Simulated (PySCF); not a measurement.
The first ionisation energy along the alkali metals

All values are computed (PySCF 2.14, energy differences of UHF-based or UKS calculations, no spin-orbit coupling). Values in eV. The last column holds reference values (NIST; (s) semi-empirical, (t) theoretical, else measured). Unmarked ones compare directly (S terms, centres of terms, or small fine structure); those marked * lie between the lowest fine-structure levels and include a spin-orbit shift.

```tsv
element	configurations	LDA	PBE	r2SCAN	MP2 (valence and next inner shell)	SCS-MP2 (valence and next inner shell)	CCSD (valence and next inner shell)	reference
Li (aug-cc-pCVTZ-DK, spin-free X2C)	[He] 2s1 → 1s2	5.473	5.588	5.388	5.375	5.371	5.379	5.392
K (aug-cc-pwCVTZ-X2C, spin-free X2C)	[Ar] 4s1 → [Ar]	4.553	4.465	4.262	4.301	4.244	4.299	4.341
Rb (aug-cc-pwCVTZ-X2C, spin-free X2C)	[Kr] 5s1 → [Kr]	4.410	4.290	4.086	4.125	4.060	4.124	4.177
Cs (aug-cc-pwCVTZ-X2C, spin-free X2C)	[Xe] 6s1 → [Xe]	4.110	3.979	3.774	3.825	3.756	3.822	3.894
Fr (aug-cc-pwCVTZ-X2C, spin-free X2C)	[Rn] 7s1 → [Rn]	n/a	n/a	n/a	3.964	3.884	3.960	4.073
```

Problem. Which of these methods has the smallest mean absolute error against the measured values here?

Solution. MP2 (valence and next inner shell), with 0.057 eV.

```
                                method  elements  mean error (eV)  mean absolute error (eV)  largest error (eV)
                                   LDA         4            0.186                     0.186               0.233
                                   PBE         4            0.130                     0.130               0.197
                                r2SCAN         4           -0.073                     0.073              -0.120
    MP2 (valence and next inner shell)         5           -0.057                     0.057              -0.109
SCS-MP2 (valence and next inner shell)         5           -0.112                     0.112              -0.189
   CCSD (valence and next inner shell)         5           -0.058                     0.058              -0.113
```

Errors include the incompleteness of the basis and the frozen core.

"Valence" correlates the outer s and p shells and, in groups 3 to 12 and the f block, the outer d or f shell, open or full, or the next shell where the ion has no valence electron left; the wider scheme adds the next inner shell.
